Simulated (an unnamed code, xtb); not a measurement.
Redistribution: C2H5Cl + C4H5N → C2H6 + C4H4ClN

Species: C2H5Cl (chloroethane) `CCCl`, singlet; C4H5N (pyrrole) `c1cc[nH]c1`, singlet; C2H6 (ethane) `CC`, singlet; C4H4ClN `Clc1ccc[nH]1`, singlet. The partners trade Cl for H; both sit on C, so the bond types are kept.

Shapes, held fixed at every level: PBE0-D4/def2-TZVP. Programs: unnamed code, xtb 6.7.1. The zero-point and thermal change to 298 K, harmonic and unscaled (PBE0-D4/def2-TZVP), is -1.9 kJ/mol.

Estimate ΔH(298 K) of this reaction.

The highest level, CCSD(T)/CBS estimate, gives ΔH(298 K) = +8.0 kJ/mol; the levels span -29.2 to +8.0. They disagree on the sign: 6 of 8 are positive. The column of differences is taken from that level and isn't an error. No measured value is set beside it here. The CBS estimate extrapolates MP2 from def2-TZVPP and def2-QZVPP and adds CCSD(T) − MP2 in the triple-zeta set, cores frozen. Core time is wall time times threads, on shared x86 and Arm servers, and rough.

| level | kind | ΔH(298 K) (kJ/mol) | less CCSD(T)/CBS estimate | core time (sum over the molecules) |
| --- | --- | --- | --- | --- |
| GFN1-xTB | semi-empirical | -29.2 | -37.2 | - |
| PBE-D4/def2-TZVPP | GGA | +0.6 | -7.4 | 18 s |
| BHLYP-D4/def2-TZVPP | global hybrid | +6.6 | -1.4 | 23 s |
| PBE0-D4/def2-TZVPP | global hybrid | +2.4 | -5.6 | 23 s |
| r2SCAN0-D4/def2-TZVPP | global hybrid | +4.1 | -3.9 | 36 s |
| CCSD(T)/def2-SVP | coupled cluster or CI | -0.7 | -8.7 | 36 s |
| CCSD(T)/def2-TZVPP | coupled cluster or CI | +5.7 | -2.3 | 14 min |
| CCSD(T)/CBS estimate | coupled cluster or CI | +8.0 | 0.0 | 27 min |

Timing: 41 of the runs behind this, on 1 to 4 threads of various AMD EPYC, Arm Neoverse and Intel Xeon processors (where recorded). Of these: PBE0-D4/def2-TZVP vibrational analysis in the unnamed code (4 runs, 8 to 10 atoms), 20 s to 2.9 min each on 2 to 4 threads. Each time covers all that its run computed. Some hosts were shared, and the unnamed code was a development build.
